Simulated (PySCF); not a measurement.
**AlH2Cl (SMILES [H][Al]([H])[Cl]) at NEVPT2(12,10)/STO-3G**

Aim: the vertical singlet–triplet gap of AlH2Cl at NEVPT2(12,10)/STO-3G, from 2 runs. The job is set up through a Python script.

Program for the calculation: PySCF 2.14.0.

7 further runs of the same task are left out: 7 set aside as unsound or not needed.

**1. Starting point**

The species is AlH2Cl (4 atoms), meant as a singlet with charge 0. As SMILES, `[H][Al]([H])[Cl]`. Geometry: a GFN2-xTB relaxation, a rough one for these elements and not checked as a minimum.

Bond lengths: Al1–Cl4 2.014 Å, Al1–H2 1.538 Å, Al1–H3 1.538 Å. Angles: H2–Al1–Cl4 121.9°, H3–Al1–Cl4 121.9°, H2–Al1–H3 116.1°.

**2. A single-point energy at NEVPT2(12,10)/STO-3G**

File mol.xyz:

```xyz
4
AlClH2
Al     0.049780     0.082930    -0.002200
H      1.587020     0.109500     0.013310
H     -0.651090     1.451440    -0.019500
Cl    -0.985710    -1.643880     0.008400
```

File run.py:

```python
import numpy
from pyscf import gto, scf, mp, mcscf, mrpt

mol = gto.M(
    atom='mol.xyz',
    spin=0,
    max_memory=1860,
    verbose=4,
    basis='sto-3g',
)

mf = mol.RHF()
mf.conv_tol = 1e-10
mf.kernel()
if not mf.converged:
    mf = mf.newton().run(mf.mo_coeff, mf.mo_occ)

pt = mp.MP2(scf.addons.convert_to_uhf(mf)).run()
noons, natorbs = mcscf.addons.make_natural_orbitals(pt)
print('natural occupations', numpy.round(noons[:40], 4))
cas = mcscf.CASSCF(mf, 10, 12)
cas.fix_spin_(ss=0.0)
cas.natorb = True
cas.kernel(natorbs)
e_pt2 = mrpt.NEVPT(cas).kernel()
etot = cas.e_tot + e_pt2
print('Final energy', etot)
```

On the command line:

```
$ OMP_NUM_THREADS=1 python run.py
```

The program printed:

```text
PySCF version 2.14.0

[INPUT] num. atoms = 4
[INPUT] num. electrons = 32
[INPUT] charge = 0
[INPUT] spin (= nelec alpha-beta = 2S) = 0
[INPUT] symmetry False subgroup None
[INPUT] Mole.unit = angstrom
[INPUT] Symbol           X                Y                Z      unit          X                Y                Z       unit  Magmom
[INPUT]  1 Al     0.049780000000   0.082930000000  -0.002200000000 AA    0.094070566481   0.156714987510  -0.004157397474 Bohr   0.0
[INPUT]  2 H      1.587020000000   0.109500000000   0.013310000000 AA    2.999033154207   0.206925010640   0.025152254718 Bohr   0.0
[INPUT]  3 H     -0.651090000000   1.451440000000  -0.019500000000 AA   -1.230381782443   2.742824086239  -0.036849659429 Bohr   0.0
[INPUT]  4 Cl    -0.985710000000  -1.643880000000   0.008400000000 AA   -1.862721938245  -3.106482981650   0.015873699446 Bohr   0.0

nuclear repulsion = 73.0114493092243
number of shells = 12
number of NR pGTOs = 60
number of NR cGTOs = 20
basis = sto-3g
ecp = {}

******** <class 'pyscf.scf.hf.RHF'> ********
method = RHF
initial guess = minao
damping factor = 0
level_shift factor = 0
DIIS = <class 'pyscf.scf.diis.CDIIS'>
diis_start_cycle = 1
diis_space = 8
diis_damp = 0
SCF conv_tol = 1e-10
SCF conv_tol_grad = None
SCF max_cycles = 50
direct_scf = True
direct_scf_tol = 1e-13
Set gradient conv threshold to 1e-05
Initial guess from minao.
init E= -694.202093633639
  HOMO = -0.327307239182949  LUMO = 0.201673355165907  gap/eV = 14.39430
cycle= 1 E= -694.806293947328  delta_E= -0.604  |g|= 0.209  |ddm|= 1.95
  HOMO = -0.332155994259132  LUMO = 0.261120459440935  gap/eV = 16.14387
cycle= 2 E= -694.829790034971  delta_E= -0.0235  |g|= 0.037  |ddm|= 0.475
  HOMO = -0.344351177043984  LUMO = 0.29293864927371  gap/eV = 17.34154
cycle= 3 E= -694.830552120647  delta_E= -0.000762  |g|= 0.00865  |ddm|= 0.0763
  HOMO = -0.345283786750173  LUMO = 0.292117823148629  gap/eV = 17.34458
cycle= 4 E= -694.830606621801  delta_E= -5.45e-05  |g|= 0.00092  |ddm|= 0.025
  HOMO = -0.345247572222986  LUMO = 0.291880958812731  gap/eV = 17.33715
cycle= 5 E= -694.830607351799  delta_E= -7.3e-07  |g|= 0.000172  |ddm|= 0.00289
  HOMO = -0.345246850681137  LUMO = 0.291894235845262  gap/eV = 17.33749
cycle= 6 E= -694.830607383643  delta_E= -3.18e-08  |g|= 1.53e-05  |ddm|= 0.000664
  HOMO = -0.345246677328023  LUMO = 0.291897084744668  gap/eV = 17.33756
cycle= 7 E= -694.830607383861  delta_E= -2.18e-10  |g|= 1.14e-06  |ddm|= 5.66e-05
  HOMO = -0.345246795882008  LUMO = 0.29189691285027  gap/eV = 17.33756
cycle= 8 E= -694.830607383862  delta_E= -1.02e-12  |g|= 8.09e-08  |ddm|= 2.67e-06
  HOMO = -0.345246790895686  LUMO = 0.291896932636087  gap/eV = 17.33756
Extra cycle  E= -694.830607383862  delta_E=    0  |g|= 1.63e-08  |ddm|= 1.62e-07
converged SCF energy = -694.830607383862

******** <class 'pyscf.mp.ump2.UMP2'> ********
nocc = (np.int64(16), np.int64(16)), nmo = (20, 20)
E(UMP2) = -694.870816263005  E_corr = -0.0402088791425847
E(SCS-UMP2) = -694.874921461115  E_corr = -0.0443140772525924
E_corr(same-spin) = -0.0045422050598184
E_corr(oppo-spin) = -0.0356666740827663
natural occupations [2.     2.     2.     2.     2.     2.     1.9998 1.9998 1.9996 1.9994
 1.9993 1.9991 1.9977 1.9934 1.9887 1.9863 0.0161 0.0097 0.0064 0.0047]

******** <class 'pyscf.mcscf.mc1step.CASSCF'> ********
CAS (6e+6e, 10o), ncore = 10, nvir = 0
max_cycle_macro = 50
max_cycle_micro = 4
conv_tol = 1e-07
conv_tol_grad = None
orbital rotation max_stepsize = 0.02
orbital rotation threshold for CI restart = 0.01
augmented hessian ah_max_cycle = 30
augmented hessian ah_conv_tol = 1e-12
augmented hessian ah_linear dependence = 1e-14
augmented hessian ah_level shift = 1e-08
augmented hessian ah_start_tol = 2.5
augmented hessian ah_start_cycle = 3
augmented hessian ah_grad_trust_region = 3
kf_trust_region = 3
kf_interval = 4
ci_response_space = 4
ci_grad_trust_region = 3
with_dep4 0
natorb = True
canonicalization = True
sorting_mo_energy = False
ao2mo_level = 2
internal_rotation = False
******** <class 'pyscf.fci.addons.SpinPenaltyFCISolver'> ********
max. cycles = 50
conv_tol = 1e-08
davidson only = True
linear dependence = 1e-12
level shift = 0.001
max iter space = 12
nroots = 1
pspace_size = 400
spin = None
CASCI E = -694.879157312019  S^2 = 0.0000000
Set conv_tol_grad to 0.000316228
macro iter   1 ( 21 JK    4 micro), CASSCF E = -694.879229195978  dE = -7.18839586e-05  S^2 = 0.0000000
               |grad[o]|=0.0181  |grad[c]|=0.0378  |ddm|=0.00975  |maxRot[o]|=0.315
macro iter   2 ( 10 JK    3 micro), CASSCF E = -694.879368263974  dE = -1.39067996e-04  S^2 = 0.0000000
               |grad[o]|=0.00393  |grad[c]|=0.00183  |ddm|=0.00404  |maxRot[o]|=0.0946
macro iter   3 ( 10 JK    3 micro), CASSCF E = -694.879378190550  dE = -9.92657601e-06  S^2 = 0.0000000
               |grad[o]|=0.00115  |grad[c]|=0.004  |ddm|=0.0016  |maxRot[o]|=0.0759
macro iter   4 (  9 JK    3 micro), CASSCF E = -694.879374293520  dE =  3.89703030e-06  S^2 = 0.0000000
               |grad[o]|=0.00104  |grad[c]|=0.00311  |ddm|=0.000897  |maxRot[o]|=0.055
macro iter   5 ( 21 JK    4 micro), CASSCF E = -694.879375213026  dE = -9.19506988e-07  S^2 = 0.0000000
               |grad[o]|=0.000846  |grad[c]|=0.00155  |ddm|=0.000305  |maxRot[o]|=0.00215
macro iter   6 ( 15 JK    4 micro), CASSCF E = -694.879366062960  dE =  9.15006615e-06  S^2 = 0.0000000
               |grad[o]|=0.000232  |grad[c]|=0.00468  |ddm|=0.000541  |maxRot[o]|=0.0602
macro iter   7 ( 22 JK    4 micro), CASSCF E = -694.879369684860  dE = -3.62189974e-06  S^2 = 0.0000000
               |grad[o]|=0.000565  |grad[c]|=0.000833  |ddm|=0.000168  |maxRot[o]|=0.0229
macro iter   8 (  6 JK    1 micro), CASSCF E = -694.879374682666  dE = -4.99780595e-06  S^2 = 0.0000000
               |grad[o]|=0.000157  |grad[c]|=0.00215  |ddm|=0.000159  |maxRot[o]|=0.0324
macro iter   9 ( 15 JK    4 micro), CASSCF E = -694.879356029357  dE =  1.86533094e-05  S^2 = 0.0000000
               |grad[o]|=0.000286  |grad[c]|=0.00621  |ddm|=0.00117  |maxRot[o]|=0.0629
macro iter  10 ( 23 JK    4 micro), CASSCF E = -694.879357102686  dE = -1.07332949e-06  S^2 = 0.0000000
               |grad[o]|=0.000705  |grad[c]|=0.00192  |ddm|=6.23e-05  |maxRot[o]|=0.00321
macro iter  11 (  7 JK    2 micro), CASSCF E = -694.879366561467  dE = -9.45878105e-06  S^2 = 0.0000000
               |grad[o]|=0.00049  |grad[c]|=0.000639  |ddm|=0.000129  |maxRot[o]|=0.0306
macro iter  12 (  6 JK    2 micro), CASSCF E = -694.879373489129  dE = -6.92766150e-06  S^2 = 0.0000000
               |grad[o]|=0.000206  |grad[c]|=0.00091  |ddm|=0.000188  |maxRot[o]|=0.033
macro iter  13 (  4 JK    1 micro), CASSCF E = -694.879377567501  dE = -4.07837274e-06  S^2 = 0.0000000
               |grad[o]|=0.000266  |grad[c]|=0.00251  |ddm|=0.000233  |maxRot[o]|=0.0325
macro iter  14 (  9 JK    3 micro), CASSCF E = -694.879368244028  dE =  9.32347382e-06  S^2 = 0.0000000
               |grad[o]|=0.000347  |grad[c]|=0.00102  |ddm|=0.000598  |maxRot[o]|=0.0451
macro iter  15 (  7 JK    2 micro), CASSCF E = -694.879372936579  dE = -4.69255110e-06  S^2 = 0.0000000
               |grad[o]|=0.000353  |grad[c]|=0.000294  |ddm|=7.13e-05  |maxRot[o]|=0.0189
macro iter  16 (  4 JK    1 micro), CASSCF E = -694.879376447875  dE = -3.51129631e-06  S^2 = 0.0000000
               |grad[o]|=0.000132  |grad[c]|=0.00176  |ddm|=9.05e-05  |maxRot[o]|=0.0208
macro iter  17 (  4 JK    1 micro), CASSCF E = -694.879378700169  dE = -2.25229394e-06  S^2 = 0.0000000
               |grad[o]|=0.000154  |grad[c]|=0.00182  |ddm|=0.000159  |maxRot[o]|=0.0225
macro iter  18 (  3 JK    1 micro), CASSCF E = -694.879379485024  dE = -7.84855388e-07  S^2 = 0.0000000
               |grad[o]|=0.000238  |grad[c]|=0.00104  |ddm|=0.000163  |maxRot[o]|=0.0141
macro iter  19 (  3 JK    1 micro), CASSCF E = -694.879379817731  dE = -3.32706463e-07  S^2 = 0.0000000
               |grad[o]|=0.000209  |grad[c]|=0.000666  |ddm|=0.000127  |maxRot[o]|=0.00937
macro iter  20 (  3 JK    1 micro), CASSCF E = -694.879379974113  dE = -1.56382043e-07  S^2 = 0.0000000
               |grad[o]|=0.000157  |grad[c]|=0.000456  |ddm|=9.3e-05  |maxRot[o]|=0.00639
macro iter  21 (  3 JK    1 micro), CASSCF E = -694.879380052445  dE = -7.83323912e-08  S^2 = 0.0000000
               |grad[o]|=0.000114  |grad[c]|=0.000328  |ddm|=6.69e-05  |maxRot[o]|=0.00441
1-step CASSCF converged in  21 macro (205 JK  50 micro) steps
CASSCF canonicalization
Natural occ [1.99951709 1.99938022 1.9961916  1.98914179 1.97580375 1.96676479
 0.03698209 0.01964714 0.00922988 0.00734166]
Natural orbital (expansion on meta-Lowdin AOs) in CAS space
               #1        #2        #3        #4        #5
0 Al 1s         -0.00002  -0.00000   0.00000   0.00184   0.00334
0 Al 2s          0.00190   0.00000   0.00045   0.01731  -0.00615
0 Al 3s          0.00016  -0.00000  -0.00092  -0.36243  -0.58722
0 Al 2px        -0.00239  -0.64990  -0.00297  -0.05169   0.01429
0 Al 2py        -0.02810   0.38967  -0.00101  -0.08619   0.02382
0 Al 2pz        -0.98622  -0.00953   0.16119   0.00081  -0.00018
0 Al 3px        -0.00013   0.05112   0.00200   0.17984  -0.17148
0 Al 3py        -0.00162  -0.03065  -0.00150   0.29993  -0.28564
0 Al 3pz        -0.05694   0.00075  -0.19824  -0.00102   0.00113
1 H 1s          -0.00015  -0.00977  -0.00022  -0.00421  -0.51469
2 H 1s          -0.00015   0.00977  -0.00022  -0.00421  -0.51433
3 Cl 1s         -0.00001   0.00000  -0.00000  -0.00016   0.00011
3 Cl 2s          0.00006   0.00000  -0.00000  -0.00078  -0.00153
3 Cl 3s         -0.00036   0.00000  -0.00069  -0.06139   0.03844
3 Cl 2px         0.00004  -0.00960  -0.00007   0.00644  -0.00176
3 Cl 2py         0.00007   0.00575   0.00018   0.01075  -0.00294
3 Cl 2pz         0.00017  -0.00014   0.01226  -0.00009   0.00001
3 Cl 3px         0.00176   0.55699   0.00676  -0.44000   0.05733
3 Cl 3py        -0.00079  -0.33395  -0.01236  -0.73370   0.09558
3 Cl 3pz        -0.15272   0.00817  -0.96662   0.00720  -0.00030
               #6        #7        #8        #9        #10
0 Al 1s         -0.00000  -0.00047  -0.00000  -0.00021  -0.00000
0 Al 2s          0.00000   0.00091  -0.00000   0.00042   0.00001
0 Al 3s          0.00018   0.69538   0.00013   0.17811  -0.00182
0 Al 2px         0.02729  -0.00308  -0.02509   0.01500  -0.00030
0 Al 2py        -0.01637  -0.00514   0.01504   0.02501   0.00010
0 Al 2pz         0.00040   0.00003  -0.00037   0.00008   0.02479
0 Al 3px        -0.48851   0.07083   0.69356  -0.43820   0.01150
0 Al 3py         0.29301   0.11837  -0.41584  -0.73088  -0.00475
0 Al 3pz        -0.00716  -0.00167   0.01017  -0.00335  -0.97841
1 H 1s          -0.57831  -0.46902  -0.40662   0.12275  -0.00017
2 H 1s           0.57863  -0.46916   0.40647   0.12271  -0.00017
3 Cl 1s         -0.00000  -0.00020  -0.00000  -0.00045   0.00000
3 Cl 2s          0.00000   0.00337   0.00000   0.00778  -0.00006
3 Cl 3s         -0.00001  -0.07419  -0.00002  -0.19879   0.00166
3 Cl 2px        -0.00158   0.00294   0.00304   0.00599  -0.00002
3 Cl 2py         0.00095   0.00491  -0.00182   0.00999  -0.00013
3 Cl 2pz        -0.00002  -0.00003   0.00004  -0.00010  -0.00415
3 Cl 3px         0.06173  -0.11696  -0.10339  -0.21291   0.00002
3 Cl 3py        -0.03705  -0.19507   0.06193  -0.35502   0.00503
3 Cl 3pz         0.00091   0.00161  -0.00151   0.00383   0.20470
<CAS-nat-orb|mo-hf>  11     9       -0.98682817
<CAS-nat-orb|mo-hf>  12     10      -0.75879139
<CAS-nat-orb|mo-hf>  12     13       0.48465653
<CAS-nat-orb|mo-hf>  12     16       0.43507558
<CAS-nat-orb|mo-hf>  13     15      -0.98681848
<CAS-nat-orb|mo-hf>  14     12      -0.55265325
<CAS-nat-orb|mo-hf>  14     14      -0.76059119
<CAS-nat-orb|mo-hf>  15     12      -0.80192986
<CAS-nat-orb|mo-hf>  15     14       0.59538533
<CAS-nat-orb|mo-hf>  16     13      -0.64197403
<CAS-nat-orb|mo-hf>  16     16       0.76616359
<CAS-nat-orb|mo-hf>  17     18       0.88414294
<CAS-nat-orb|mo-hf>  17     19       0.46696583
<CAS-nat-orb|mo-hf>  18     20       0.99999417
<CAS-nat-orb|mo-hf>  19     18       0.46685844
<CAS-nat-orb|mo-hf>  19     19      -0.88425127
<CAS-nat-orb|mo-hf>  20     17      -0.99978380
CASSCF energy = -694.879380052445
CASCI E = -694.879380052445  E(CI) = -39.6493612018231  S^2 = 0.0000000

******** <class 'pyscf.mrpt.nevpt2.NEVPT'> ********
NEVPT2 (6e+6e, 10o), ncore = 10, nvir = 0
root = 0
Natural occ [1.99951709 1.99938022 1.9961916  1.98914179 1.97580375 1.96676479
 0.03698209 0.01964714 0.00922988 0.00734166]
Natural orbital (expansion on meta-Lowdin AOs) in CAS space
               #1        #2        #3        #4        #5
0 Al 1s         -0.00002  -0.00000   0.00000   0.00184   0.00334
0 Al 2s          0.00190   0.00000   0.00045   0.01731  -0.00615
0 Al 3s          0.00016  -0.00000  -0.00092  -0.36243  -0.58722
0 Al 2px        -0.00239  -0.64990  -0.00297  -0.05169   0.01429
0 Al 2py        -0.02810   0.38967  -0.00101  -0.08619   0.02382
0 Al 2pz        -0.98622  -0.00953   0.16119   0.00081  -0.00018
0 Al 3px        -0.00013   0.05112   0.00200   0.17984  -0.17148
0 Al 3py        -0.00162  -0.03065  -0.00150   0.29993  -0.28564
0 Al 3pz        -0.05694   0.00075  -0.19824  -0.00102   0.00113
1 H 1s          -0.00015  -0.00977  -0.00022  -0.00421  -0.51469
2 H 1s          -0.00015   0.00977  -0.00022  -0.00421  -0.51433
3 Cl 1s         -0.00001   0.00000  -0.00000  -0.00016   0.00011
3 Cl 2s          0.00006   0.00000  -0.00000  -0.00078  -0.00153
3 Cl 3s         -0.00036   0.00000  -0.00069  -0.06139   0.03844
3 Cl 2px         0.00004  -0.00960  -0.00007   0.00644  -0.00176
3 Cl 2py         0.00007   0.00575   0.00018   0.01075  -0.00294
3 Cl 2pz         0.00017  -0.00014   0.01226  -0.00009   0.00001
3 Cl 3px         0.00176   0.55699   0.00676  -0.44000   0.05733
3 Cl 3py        -0.00079  -0.33395  -0.01236  -0.73370   0.09558
3 Cl 3pz        -0.15272   0.00817  -0.96662   0.00720  -0.00030
               #6        #7        #8        #9        #10
0 Al 1s         -0.00000  -0.00047  -0.00000  -0.00021  -0.00000
0 Al 2s          0.00000   0.00091  -0.00000   0.00042   0.00001
0 Al 3s          0.00018   0.69538   0.00013   0.17811  -0.00182
0 Al 2px         0.02729  -0.00308  -0.02509   0.01500  -0.00030
0 Al 2py        -0.01637  -0.00514   0.01504   0.02501   0.00010
0 Al 2pz         0.00040   0.00003  -0.00037   0.00008   0.02479
0 Al 3px        -0.48851   0.07083   0.69356  -0.43820   0.01150
0 Al 3py         0.29301   0.11837  -0.41584  -0.73088  -0.00475
0 Al 3pz        -0.00716  -0.00167   0.01017  -0.00335  -0.97841
1 H 1s          -0.57831  -0.46902  -0.40662   0.12275  -0.00017
2 H 1s           0.57863  -0.46916   0.40647   0.12271  -0.00017
3 Cl 1s         -0.00000  -0.00020  -0.00000  -0.00045   0.00000
3 Cl 2s          0.00000   0.00337   0.00000   0.00778  -0.00006
3 Cl 3s         -0.00001  -0.07419  -0.00002  -0.19879   0.00166
3 Cl 2px        -0.00158   0.00294   0.00304   0.00599  -0.00002
3 Cl 2py         0.00095   0.00491  -0.00182   0.00999  -0.00013
3 Cl 2pz        -0.00002  -0.00003   0.00004  -0.00010  -0.00415
3 Cl 3px         0.06173  -0.11696  -0.10339  -0.21291   0.00002
3 Cl 3py        -0.03705  -0.19507   0.06193  -0.35502   0.00503
3 Cl 3pz         0.00091   0.00161  -0.00151   0.00383   0.20470
<CAS-nat-orb|mo-hf>  11     9       -0.98682817
<CAS-nat-orb|mo-hf>  12     10      -0.75879139
<CAS-nat-orb|mo-hf>  12     13       0.48465653
<CAS-nat-orb|mo-hf>  12     16       0.43507558
<CAS-nat-orb|mo-hf>  13     15      -0.98681848
<CAS-nat-orb|mo-hf>  14     12      -0.55265325
<CAS-nat-orb|mo-hf>  14     14      -0.76059119
<CAS-nat-orb|mo-hf>  15     12      -0.80192986
<CAS-nat-orb|mo-hf>  15     14       0.59538533
<CAS-nat-orb|mo-hf>  16     13      -0.64197403
<CAS-nat-orb|mo-hf>  16     16       0.76616359
<CAS-nat-orb|mo-hf>  17     18       0.88414294
<CAS-nat-orb|mo-hf>  17     19       0.46696583
<CAS-nat-orb|mo-hf>  18     20       0.99999417
<CAS-nat-orb|mo-hf>  19     18       0.46685844
<CAS-nat-orb|mo-hf>  19     19      -0.88425127
<CAS-nat-orb|mo-hf>  20     17      -0.99978380
Sr    (-1)',   E = -0.00000000000000
Si    (+1)',   E = -0.00368591065597
Sijrs (0)  ,   E = 0.00000000000000
Sijr  (+1) ,   E = -0.00000000000000
Srsi  (-1) ,   E = -0.00000000000000
Srs   (-2) ,   E = 0.00000000000000
Sij   (+2) ,   E = -0.00176114616980
Sir   (0)' ,   E = -0.00000000000000
Nevpt2 Energy = -0.005447056825776
Final energy -694.884827109271
```

Run time: 56 s. Hardware: 1 thread of Arm Neoverse N1, shared host; peak memory 0.17 GiB.

(Part 1 of 2 ends here.)
